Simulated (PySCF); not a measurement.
# CCl4: electronic structure in real space, part 2 of 4

For CCl4, the scripts below analyse its density (charges, bond critical points, surface potential), pull one bond apart with RHF, UHF and CASSCF, compute its lowest excited states, localise its valence orbitals and see where an electron leaves and enters.

PySCF 2.14.0; Gaussian basis, gas phase.

## Step 4: Stretching a bond (def2-svp)

input.py

```python
import numpy as np
from pyscf import gto, scf, mcscf

mol = gto.M(atom='''
Cl     1.02148    -1.42151     0.25565
C      0.00021    -0.00004     0.00011
Cl     1.02121     1.42171    -0.25568
Cl    -1.02137    -0.25580    -1.42136
Cl    -1.02140     0.25562     1.42136
''', basis='def2-svp', charge=0, spin=0, verbose=4)
# stretch the bond between atoms 1 and 2, from long to short, fragments rigid
a, b, move = 0, 1, [1, 2, 3, 4]
xyz = mol.atom_coords(unit='Angstrom')
u = xyz[b] - xyz[a]
r0 = np.linalg.norm(u)
rows, last, dm_u = [], None, None
for r in [4.98, 3.92, 3.2, 2.76, 2.4, 2.14, 1.96, 1.78, 1.64]:
    new = xyz.copy()
    new[move] += u / r0 * (r - r0)
    m = mol.set_geom_(new, unit='Angstrom', inplace=False)
    rhf = scf.RHF(m).density_fit(auxbasis='def2-universal-jkfit').run()
    uhf = scf.UHF(m).density_fit(auxbasis='def2-universal-jkfit').newton()
    if dm_u is None:
        c = rhf.mo_coeff
        h = m.nelectron // 2 - 1
        ca, cb = c.copy(), c.copy()
        ca[:, h], cb[:, h] = (c[:, h] + c[:, h + 1]) / 2**.5, (c[:, h] - c[:, h + 1]) / 2**.5
        dm_u = np.array([x[:, :h + 1] @ x[:, :h + 1].T for x in (ca, cb)])
    uhf.kernel(dm0=dm_u)
    for _ in range(3):
        c, _, stable, _ = uhf.stability(return_status=True)
        if stable:
            break
        uhf.kernel(c, uhf.mo_occ)
    dm_u = uhf.make_rdm1()
    mc = mcscf.CASSCF(rhf, 2, 2)
    mc.natorb = True
    mc.fix_spin_(ss=0)
    guess = mcscf.addons.make_natural_orbitals(uhf)[1] if last is None else mcscf.project_init_guess(mc, last.mo_coeff, last.mol)
    mc.kernel(guess)
    last = mc
    act = slice(mc.ncore, mc.ncore + mc.ncas)
    print('r %.3f  RHF %.6f  UHF %.6f  <S^2> %.3f  CASSCF %.6f  occupations' % (r, rhf.e_tot, uhf.e_tot, uhf.spin_square()[0], mc.e_tot), mc.mo_occ[act].round(4))
    rows.append((new, rhf.e_tot, uhf.e_tot, uhf.spin_square()[0], mc.e_tot, mc.mo_occ[act], mc.mo_coeff[:, act], dm_u[0] - dm_u[1], rhf.converged and uhf.converged and mc.converged))
    np.savez('result.npz', **{k: [row[i] for row in rows] for i, k in enumerate('xyz rhf uhf s2 cas occ c spin ok'.split())})
```

Started as:

```bash
$ OMP_NUM_THREADS=1 python input.py
```

Log:

```text
[ENV] PYSCF_TMPDIR <dir>
[ENV] PYSCF_MAX_MEMORY 1650
[INPUT] verbose = 4
[INPUT] num. atoms = 5
[INPUT] num. electrons = 74
[INPUT] charge = 0
[INPUT] spin (= nelec alpha-beta = 2S) = 0
[INPUT] symmetry False subgroup None
[INPUT] Mole.unit = angstrom
[INPUT] Symbol           X                Y                Z      unit          X                Y                Z       unit  Magmom
[INPUT]  1 Cl     1.021480000000  -1.421510000000   0.255650000000 AA    1.930317441721  -2.686264583330   0.483108483745 Bohr   0.0
[INPUT]  2 C      0.000210000000  -0.000040000000   0.000110000000 AA    0.000396842486  -0.000075589045   0.000207869874 Bohr   0.0
[INPUT]  3 Cl     1.021210000000   1.421710000000  -0.255680000000 AA    1.929807215667   2.686642528555  -0.483165175529 Bohr   0.0
[INPUT]  4 Cl    -1.021370000000  -0.255800000000  -1.421360000000 AA   -1.930109571847  -0.483391942664  -2.685981124412 Bohr   0.0
[INPUT]  5 Cl    -1.021400000000   0.255620000000   1.421360000000 AA   -1.930166263631   0.483051791961   2.685981124412 Bohr   0.0

nuclear repulsion = 439.703424797219
number of shells = 38
number of NR pGTOs = 168
number of NR cGTOs = 86
basis = def2-svp
ecp = {}
New geometry
   1 Cl     1.021480000000  -1.421510000000   0.255650000000 AA    1.930317441721  -2.686264583330   0.483108483745 Bohr
   2 C     -1.853773582382   2.580454915986  -0.463789815565 AA   -3.503124367656   4.876353068000  -0.876435730780 Bohr
   3 Cl    -0.832773582382   4.002204915986  -0.719579815565 AA   -1.573713994475   7.563071185601  -1.359808776183 Bohr
   4 Cl    -2.875353582382   2.324694915986  -1.885259815565 AA   -5.433630781989   4.393036714382  -3.562624725066 Bohr
   5 Cl    -2.875383582382   2.836114915986   0.957460184435 AA   -5.433687473773   5.359480449007   1.809337523758 Bohr

******** <class 'pyscf.df.df_jk.DFRHF'> ********
method = DFRHF
initial guess = minao
damping factor = 0
level_shift factor = 0
DIIS = <class 'pyscf.scf.diis.CDIIS'>
diis_start_cycle = 1
diis_space = 8
diis_damp = 0
SCF conv_tol = 1e-09
SCF conv_tol_grad = None
SCF max_cycles = 50
direct_scf = False
Set gradient conv threshold to 3.16228e-05
Initial guess from minao.
******** <class 'pyscf.df.df.DF'> ********
auxbasis = def2-universal-jkfit
init E= -1875.2416114895
[... the frontier-level lines of each cycle are left out ...]
cycle= 1 E= -1874.56324631897  delta_E= 0.678  |g|= 1.05  |ddm|= 2.24


cycle= 2 E= -1864.40331943267  delta_E= 10.2  |g|= 3.35  |ddm|= 7.72
cycle= 3 E= -1874.8493970696  delta_E= -10.4  |g|= 0.47  |ddm|=  7.6
cycle= 4 E= -1874.89510831332  delta_E= -0.0457  |g|= 0.234  |ddm|= 0.549


cycle= 5 E= -1874.48303327646  delta_E= 0.412  |g|= 0.916  |ddm|= 2.53
cycle= 6 E= -1874.50571982419  delta_E= -0.0227  |g|= 0.871  |ddm|= 0.0674
cycle= 7 E= -1874.90361927283  delta_E= -0.398  |g|= 0.178  |ddm|= 2.52
cycle= 8 E= -1874.85261842663  delta_E= 0.051  |g|= 0.511  |ddm|= 1.88
cycle= 9 E= -1874.76609788878  delta_E= 0.0865  |g|= 0.669  |ddm|= 0.351
cycle= 10 E= -1874.94941506637  delta_E= -0.183  |g|= 0.0688  |ddm|= 1.15
cycle= 11 E= -1874.94365261137  delta_E= 0.00576  |g|= 0.153  |ddm|= 0.223
cycle= 12 E= -1874.94804948028  delta_E= -0.0044  |g|=  0.1  |ddm|= 0.0906
cycle= 13 E= -1874.95077153807  delta_E= -0.00272  |g|= 0.0446  |ddm|= 0.127
cycle= 14 E= -1874.95146237329  delta_E= -0.000691  |g|= 0.0193  |ddm|= 0.0856
cycle= 15 E= -1874.95178104343  delta_E= -0.000319  |g|= 0.00381  |ddm|= 0.0833
cycle= 16 E= -1874.95177672043  delta_E= 4.32e-06  |g|= 0.00814  |ddm|= 0.00985
cycle= 17 E= -1874.95186703775  delta_E= -9.03e-05  |g|= 0.00367  |ddm|= 0.0296
cycle= 18 E= -1874.95199848289  delta_E= -0.000131  |g|= 0.00349  |ddm|= 0.0495
cycle= 19 E= -1874.95088166432  delta_E= 0.00112  |g|= 0.0257  |ddm|= 0.293
cycle= 20 E= -1874.94896329867  delta_E= 0.00192  |g|= 0.061  |ddm|= 0.139
cycle= 21 E= -1874.95101630425  delta_E= -0.00205  |g|= 0.0226  |ddm|= 0.157
cycle= 22 E= -1874.95151864594  delta_E= -0.000502  |g|= 0.00589  |ddm|=  0.1
cycle= 23 E= -1874.95169802971  delta_E= -0.000179  |g|= 0.00394  |ddm|= 0.065
cycle= 24 E= -1874.95139758636  delta_E= 0.0003  |g|= 0.00979  |ddm|= 0.0999
cycle= 25 E= -1874.95152932801  delta_E= -0.000132  |g|= 0.00338  |ddm|= 0.0373
cycle= 26 E= -1874.95063348495  delta_E= 0.000896  |g|= 0.0271  |ddm|=  0.2
cycle= 27 E= -1874.95102432347  delta_E= -0.000391  |g|= 0.0251  |ddm|= 0.128
cycle= 28 E= -1874.95111264263  delta_E= -8.83e-05  |g|= 0.0213  |ddm|= 0.00883
cycle= 29 E= -1874.95096802665  delta_E= 0.000145  |g|= 0.0231  |ddm|= 0.0398
cycle= 30 E= -1874.95037418585  delta_E= 0.000594  |g|= 0.0334  |ddm|= 0.109
cycle= 31 E= -1874.95041882261  delta_E= -4.46e-05  |g|= 0.0305  |ddm|= 0.0296
cycle= 32 E= -1874.95037574205  delta_E= 4.31e-05  |g|= 0.0303  |ddm|= 0.0214
cycle= 33 E= -1874.95011207767  delta_E= 0.000264  |g|= 0.036  |ddm|= 0.0243
cycle= 34 E= -1874.95117318111  delta_E= -0.00106  |g|= 0.0154  |ddm|= 0.197
cycle= 35 E= -1874.95148131611  delta_E= -0.000308  |g|= 0.0102  |ddm|= 0.0914
cycle= 36 E= -1874.94782574485  delta_E= 0.00366  |g|= 0.0724  |ddm|= 0.396
cycle= 37 E= -1874.95113046421  delta_E= -0.0033  |g|= 0.00318  |ddm|= 0.266
cycle= 38 E= -1874.95067385954  delta_E= 0.000457  |g|= 0.0189  |ddm|= 0.114
cycle= 39 E= -1874.95035737637  delta_E= 0.000316  |g|= 0.0272  |ddm|= 0.0483
cycle= 40 E= -1874.94989619545  delta_E= 0.000461  |g|= 0.0369  |ddm|= 0.0545
cycle= 41 E= -1874.95057677046  delta_E= -0.000681  |g|= 0.0249  |ddm|= 0.118
cycle= 42 E= -1874.95007446123  delta_E= 0.000502  |g|= 0.0356  |ddm|= 0.0658
cycle= 43 E= -1874.93681461385  delta_E= 0.0133  |g|= 0.158  |ddm|= 0.46
cycle= 44 E= -1874.95122473555  delta_E= -0.0144  |g|= 0.00948  |ddm|= 0.662
cycle= 45 E= -1874.9510039564  delta_E= 0.000221  |g|= 0.00565  |ddm|= 0.0992
cycle= 46 E= -1874.95102125128  delta_E= -1.73e-05  |g|= 0.00549  |ddm|= 0.00649
cycle= 47 E= -1874.95101655271  delta_E= 4.7e-06  |g|= 0.00495  |ddm|= 0.00377
cycle= 48 E= -1874.95111927571  delta_E= -0.000103  |g|= 0.0045  |ddm|= 0.04
cycle= 49 E= -1874.95116929445  delta_E= -5e-05  |g|= 0.00498  |ddm|= 0.021
...
max_stepsize = 0.05
ah_start_tol = 1e+09
ah_level_shift = 0
ah_conv_tol = 1e-12
ah_lindep = 1e-14
ah_start_cycle = 1
ah_max_cycle = 40
ah_grad_trust_region = 2.5
kf_interval = 4
kf_trust_region = 5
canonicalization = True
Set conv_tol_grad to 3.16228e-05
******** <class 'pyscf.df.df.DF'> ********
auxbasis = def2-universal-jkfit
Initial guess E= -1875.19039500815  |g|= 0.0325773
macro= 0  E= -1875.19111598307  delta_E= -0.000720975  |g|= 6.64389e-05  3 KF 10 JK
macro= 1  E= -1875.19111598308  delta_E= -4.09273e-12  |g|= 9.81002e-06  1 KF 2 JK
Canonicalize SCF orbitals
macro X = 2  E=-1875.19111598308  |g|= 9.81002e-06  total 5 KF 15 JK
converged SCF energy = -1875.19111598308  <S^2> = 7.1054274e-15  2S+1 = 1
uhf_internal: lowest eigs of H = [0.58843732 0.60550506 0.60554302]
<class 'pyscf.soscf.newton_ah.SecondOrderDFUHF'> wavefunction is stable in the internal stability analysis

******** <class 'pyscf.mcscf.df.DFCASSCF'> ********
CAS (1e+1e, 2o), ncore = 36, nvir = 48
max_cycle_macro = 50
max_cycle_micro = 4
conv_tol = 1e-07
conv_tol_grad = None
orbital rotation max_stepsize = 0.02
orbital rotation threshold for CI restart = 0.01
augmented hessian ah_max_cycle = 30
augmented hessian ah_conv_tol = 1e-12
augmented hessian ah_linear dependence = 1e-14
augmented hessian ah_level shift = 1e-08
augmented hessian ah_start_tol = 2.5
augmented hessian ah_start_cycle = 3
augmented hessian ah_grad_trust_region = 3
kf_trust_region = 3
kf_interval = 4
ci_response_space = 4
ci_grad_trust_region = 3
with_dep4 0
natorb = True
canonicalization = True
sorting_mo_energy = False
ao2mo_level = 2
internal_rotation = False
******** <class 'pyscf.fci.addons.SpinPenaltyFCISolver'> ********
max. cycles = 50
conv_tol = 1e-08
davidson only = True
linear dependence = 1e-12
level shift = 0.001
max iter space = 12
nroots = 1
pspace_size = 400
spin = None
DFCASCI/DFCASSCF: density fitting for JK matrix and 2e integral transformation
CASCI E = -1875.16391198045  S^2 = 0.0000000
Set conv_tol_grad to 0.000316228
macro iter   1 ( 12 JK    4 micro), CASSCF E = -1875.20588638318  dE = -4.19744027e-02  S^2 = 0.0000000
               |grad[o]|=0.715  |grad[c]|=0.0325  |ddm|=0.0035  |maxRot[o]|=0.0779
macro iter   2 ( 12 JK    4 micro), CASSCF E = -1875.20590632642  dE = -1.99432404e-05  S^2 = 0.0000000
               |grad[o]|=0.00673  |grad[c]|=0.000596  |ddm|=0.00152  |maxRot[o]|=0.035
macro iter   3 (  8 JK    2 micro), CASSCF E = -1875.20590753682  dE = -1.21039989e-06  S^2 = 0.0000000
               |grad[o]|=0.000342  |grad[c]|=3.52e-05  |ddm|=0.000128  |maxRot[o]|=0.00742
macro iter   4 (  1 JK    1 micro), CASSCF E = -1875.20590753683  dE = -5.22959454e-12  S^2 = 0.0000000
               |grad[o]|=2.35e-05  |grad[c]|=2.53e-06  |ddm|=2.69e-06  |maxRot[o]|=    0
1-step CASSCF converged in   4 macro ( 33 JK  11 micro) steps
CASSCF canonicalization
Natural occ [1.98134432 0.01865568]
Natural orbital (expansion on meta-Lowdin AOs) in CAS space
               #1        #2
0 Cl 1s         -0.00005  -0.00031
0 Cl 2s         -0.00232  -0.00077
0 Cl 3s         -0.03146  -0.27540
0 Cl 4s         -0.05536  -0.10432
0 Cl 2px        -0.00676   0.00139
0 Cl 2py         0.00942  -0.00193
0 Cl 2pz        -0.00169   0.00035
0 Cl 3px        -0.43501   0.36052
0 Cl 3py         0.60552  -0.50184
0 Cl 3pz        -0.10884   0.09020
0 Cl 4px         0.03158  -0.03107
0 Cl 4py        -0.04396   0.04325
0 Cl 4pz         0.00790  -0.00778
0 Cl 3dxy       -0.06763  -0.03122
0 Cl 3dyz       -0.01692  -0.00781
0 Cl 3dz^2      -0.03944  -0.01821
0 Cl 3dxz        0.01216   0.00561
0 Cl 3dx2-y2    -0.02278  -0.01051
1 C 1s           0.00740  -0.00123
1 C 2s           0.32097   0.39084
1 C 3s          -0.03525  -0.06098
1 C 2px          0.31172   0.31473
1 C 2py         -0.43378  -0.43798
1 C 2pz          0.07801   0.07877
1 C 3px         -0.03318  -0.07576
1 C 3py          0.04617   0.10541
1 C 3pz         -0.00830  -0.01896
1 C 3dxy        -0.04670  -0.12571
1 C 3dyz        -0.01169  -0.03146
1 C 3dz^2       -0.02724  -0.07331
1 C 3dxz         0.00840   0.02261
1 C 3dx2-y2     -0.01572  -0.04230
2 Cl 1s          0.00010  -0.00001
2 Cl 2s          0.00009  -0.00009
2 Cl 3s         -0.02262  -0.00347
2 Cl 4s         -0.00632  -0.00265
2 Cl 2px        -0.00000   0.00001
2 Cl 2py        -0.00039   0.00014
2 Cl 2pz         0.00007  -0.00002
2 Cl 3px        -0.01306  -0.02484
2 Cl 3py         0.06150   0.07430
2 Cl 3pz        -0.01106  -0.01337
2 Cl 4px        -0.01463  -0.02208
2 Cl 4py         0.01742   0.01555
2 Cl 4pz        -0.00313  -0.00280
2 Cl 3dxy       -0.00551  -0.01134
2 Cl 3dyz        0.00034   0.00631
2 Cl 3dz^2       0.00194   0.00522
2 Cl 3dxz        0.00099   0.00204
2 Cl 3dx2-y2    -0.00154   0.02493
3 Cl 1s          0.00010  -0.00001
3 Cl 2s          0.00009  -0.00009
3 Cl 3s         -0.02263  -0.00347
3 Cl 4s         -0.00633  -0.00265
3 Cl 2px         0.00028  -0.00010
3 Cl 2py        -0.00016   0.00005
3 Cl 2pz         0.00023  -0.00009
3 Cl 3px        -0.04421  -0.05336
3 Cl 3py         0.03592   0.05083
3 Cl 3pz        -0.02885  -0.02963
3 Cl 4px        -0.01252  -0.01117
3 Cl 4py         0.01915   0.02450
3 Cl 4pz        -0.00194   0.00342
3 Cl 3dxy       -0.00270   0.00364
3 Cl 3dyz       -0.00325   0.01256
3 Cl 3dz^2      -0.00319  -0.00683
3 Cl 3dxz       -0.00306  -0.01953
3 Cl 3dx2-y2    -0.00051  -0.01491
4 Cl 1s          0.00010  -0.00001
4 Cl 2s          0.00009  -0.00009
4 Cl 3s         -0.02262  -0.00346
4 Cl 4s         -0.00632  -0.00265
4 Cl 2px         0.00028  -0.00010
4 Cl 2py        -0.00023   0.00007
4 Cl 2pz        -0.00016   0.00007
4 Cl 3px        -0.04419  -0.05338
4 Cl 3py         0.04373   0.05800
4 Cl 3pz         0.01450   0.01004
4 Cl 4px        -0.01252  -0.01117
4 Cl 4py         0.01863   0.02178
4 Cl 4pz        -0.00487  -0.01176
4 Cl 3dxy       -0.00146   0.01022
4 Cl 3dyz        0.00049  -0.01825
4 Cl 3dz^2      -0.00440   0.00309
4 Cl 3dxz        0.00381   0.01703
4 Cl 3dx2-y2    -0.00120  -0.00918
<CAS-nat-orb|mo-hf>  37     26       0.42555178
<CAS-nat-orb|mo-hf>  37     27      -0.69240261
<CAS-nat-orb|mo-hf>  37     32       0.40661315
<CAS-nat-orb|mo-hf>  38     41      -0.81182218
CASSCF energy = -1875.20590753683
CASCI E = -1875.20590753683  E(CI) = -2.15617136258925  S^2 = 0.0000000
r 1.640  RHF -1875.191116  UHF -1875.191116  <S^2> 0.000  CASSCF -1875.205908  occupations [1.9813 0.0187]
```

Run time: 3.3 min. Hardware: 1 thread of Intel Xeon Platinum 8488C (Sapphire Rapids), shared host; peak memory 0.27 GiB.

## Step 5: Post-processing

Energies in eV, each from its own lowest point:

| Cl1–C2 (Å) | RHF | UHF | CASSCF | ⟨S²⟩ (UHF) | unpaired electrons (CASSCF) |
| --- | --- | --- | --- | --- | --- |
| 3.92 | 5.71 | 1.71 | 2.44 | 1.02 | 2.00 |
| 3.20 | 4.39 | 1.72 | 2.31 | 0.99 | 1.50 |
| 2.76 | 3.17 | 1.67 | 1.93 | 0.90 | 0.72 |
| 2.40 | 1.91 | 1.48 | 1.25 | 0.61 | 0.20 |
| 2.14 | 0.93 | 0.93 | 0.58 | 0.01 | 0.06 |
| 1.96 | 0.32 | 0.32 | 0.16 | 0.00 | 0.02 |
| 1.78 | 0.00 | 0.00 | 0.00 | 0.00 | 0.01 |
| 1.64 | 0.23 | 0.23 | 0.35 | 0.00 | 0.00 |

[end of part 2 of 4]
